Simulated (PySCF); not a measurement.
**[C3H5O2]− (SMILES CCC(=O)[O-]): levels of theory compared**

Aim: a comparison of 3 runs (B2PLYP/6-31G*, B3LYP/6-31G*, M06-2X/6-31G*) of [C3H5O2]−. The job is set up through a Python script.

The results are computed with PySCF 2.14.0.

1 further run of the same task is left out (set aside as unsound or not needed).

## Step 1: Starting point

[C3H5O2]−: 10 atoms, total charge -1, spin state singlet. SMILES: `CCC(=O)[O-]`. The C1–H7 distance was set to 1.416 Å, away from the relaxed value.

Bond lengths: C1–C2 1.522 Å, C2–C3 1.591 Å, C3–O4 1.239 Å, C3–O5 1.239 Å, C1–H6 1.089 Å, C1–H8 1.096 Å, C2–H9 1.094 Å, C2–H10 1.094 Å. Some angles: C1–C2–C3 109.5°, C2–C3–O4 115.5°, C2–C3–O5 115.4°, O4–C3–O5 129.1°, C1–C2–H9 110.0°, C1–C2–H10 110.2°, C3–C2–H9 108.9°, C3–C2–H10 109.0°, C2–C1–H6 109.7°, C2–C1–H8 112.1°. A long bond or contact: C1–H7 1.416 Å.

## Step 2: The energy at B2PLYP/6-31G(d) (spherical functions) (run 1)

File job.py:

```python
from pyscf import gto, dft, mp

molecule = gto.Mole()
molecule.atom = [
    ('C', (-0.786373, -0.455039, 0.724599)),
    ('C', (0.630357, 0.085631, 0.593859)),
    ('C', (0.709827, 1.067941, -0.655381)),
    ('O', (1.063137, 0.546011, -1.721831)),
    ('O', (0.399967, 2.244971, -0.426111)),
    ('H', (-1.484783, 0.371571, 0.849329)),
    ('H', (-1.142310, -1.162260, -0.449370)),
    ('H', (-0.891363, -1.131169, 1.580459)),
    ('H', (0.905007, 0.638101, 1.497169)),
    ('H', (1.335767, -0.736959, 0.445469)),
]
molecule.max_memory = 1860
molecule.basis = '6-31g*'
molecule.spin = 0
molecule.charge = -1
molecule.verbose = 4
molecule.build()

mf = dft.RKS(molecule, xc='0.53*HF + 0.47*B88, 0.73*LYP')
mf.grids.level = 5
mf.conv_tol = 1e-10
mf.kernel()
if not mf.converged:
    mf = mf.newton().run(mf.mo_coeff, mf.mo_occ)

pt = mp.MP2(mf, frozen=5).run()
energy = mf.e_tot + 0.27 * pt.e_corr
print('PT2 part  %.8f' % (0.27 * pt.e_corr))
print('E(%s) = %.9f' % ('B2PLYP', energy))
```

Started as:

```sh
$ OMP_NUM_THREADS=1 python job.py
```

The program printed:

```text
PySCF version 2.14.0

[... 84 lines left out ...]
converged SCF energy = -267.247197666506
[... 1 line left out ...]
******** <class 'pyscf.mp.mp2.RMP2'> ********
nocc = 15, nmo = 75
frozen orbitals 5
E(RMP2) = -268.160059027683  E_corr = -0.912861361176832
E(SCS-RMP2) = -268.13393824679  E_corr = -0.886740580284173
E_corr(same-spin) = -0.240799676686184
E_corr(oppo-spin) = -0.672061684490649
PT2 part  -0.24647257
E(B2PLYP) = -267.493670234
```

It took 21 s on 1 thread of Intel Xeon at 2.70GHz, shared host; peak memory 0.41 GiB.

## Step 3: A single-point energy at B3LYP/6-31G(d) (spherical functions) (run 2)

File run.py:

```python
from pyscf import gto, dft

mol = gto.Mole()
mol.atom = '''
C       -0.786373      -0.455039       0.724599
C        0.630357       0.085631       0.593859
C        0.709827       1.067941      -0.655381
O        1.063137       0.546011      -1.721831
O        0.399967       2.244971      -0.426111
H       -1.484783       0.371571       0.849329
H       -1.142310      -1.162260      -0.449370
H       -0.891363      -1.131169       1.580459
H        0.905007       0.638101       1.497169
H        1.335767      -0.736959       0.445469
'''
mol.charge = -1
mol.spin = 0
mol.basis = '6-31g*'
mol.verbose = 4
mol.max_memory = 1860
mol.build()

mf = dft.RKS(mol)
mf.xc = 'b3lyp'
mf.grids.level = 5
mf.conv_tol = 1e-10
mf.kernel()
if not mf.converged:
    mf = mf.newton().run(mf.mo_coeff, mf.mo_occ)

etot = mf.e_tot
print(f'total energy: {etot:.8f} hartree')
```

Started as:

```sh
$ OMP_NUM_THREADS=1 python run.py
```

The program printed:

```text
PySCF version 2.14.0

[... 82 lines left out ...]
converged SCF energy = -267.771877830434
total energy: -267.77187783 hartree
```

Wall time 26 s (1 thread of Intel Xeon at 2.70GHz, shared host); peak memory 0.41 GiB.

## Step 4: A single-point energy at M06-2X/6-31G(d) (spherical functions) (run 3)

File run.py:

```python
from pyscf import gto, dft

mol = gto.M(
    atom=[
    ('C', (-0.786373, -0.455039, 0.724599)),
    ('C', (0.630357, 0.085631, 0.593859)),
    ('C', (0.709827, 1.067941, -0.655381)),
    ('O', (1.063137, 0.546011, -1.721831)),
    ('O', (0.399967, 2.244971, -0.426111)),
    ('H', (-1.484783, 0.371571, 0.849329)),
    ('H', (-1.142310, -1.162260, -0.449370)),
    ('H', (-0.891363, -1.131169, 1.580459)),
    ('H', (0.905007, 0.638101, 1.497169)),
    ('H', (1.335767, -0.736959, 0.445469)),
],
    basis='6-31g*',
    spin=0,
    max_memory=1860,
    charge=-1,
    verbose=3,
)

mf = dft.RKS(mol)
mf.xc = 'm06-2x'
mf.grids.level = 5
mf.conv_tol = 1e-10
mf.kernel()
if not mf.converged:
    mf = mf.newton().run(mf.mo_coeff, mf.mo_occ)

energy = mf.e_tot
print('E = %.10f Eh' % energy)
```

Started as:

```sh
$ OMP_NUM_THREADS=1 python run.py
```

The program printed:

```text
converged SCF energy = -267.655127274286
E = -267.6551272743 Eh
```

Run time: 41 s. Hardware: 1 thread of Intel Xeon at 2.70GHz, shared host; peak memory 0.44 GiB.

## Step 5: All runs side by side

```
run                                level  frozen core orbitals  energy (Eh)  HOMO energy (eV)  LUMO energy (eV)  HOMO–LUMO gap (eV)  wall time
  1  B2PLYP/6-31G* (spherical functions)                     5  -267.493670             -1.84              7.50                9.34       21 s
  2   B3LYP/6-31G* (spherical functions)                     –  -267.771878              0.13              5.88                5.75       26 s
  3  M06-2X/6-31G* (spherical functions)                     –  -267.655127             -1.89              7.09                8.99       41 s
```

## Step 6: Outcome

| quantity | value |
| --- | --- |
| run 3: total energy | -267.65513 Eh |
| run 3: HOMO energy | -1.89 eV |
| run 3: LUMO energy | 7.09 eV |
| run 3: HOMO–LUMO gap (to an unbound level, set by the basis) | 8.99 eV |

What this shows: The HOMO–LUMO gap runs from 5.75 eV (B3LYP/6-31G*) to 9.34 eV (B2PLYP/6-31G*). The empty levels of an anion lie above zero and hang on the basis. A double hybrid's value is that of its SCF part. Totals of different functionals can't be ranked against each other. In run 2 the HOMO lies above zero, so the outermost electron may be held by the basis alone. All runs together took 88 s, the longest 41 s.
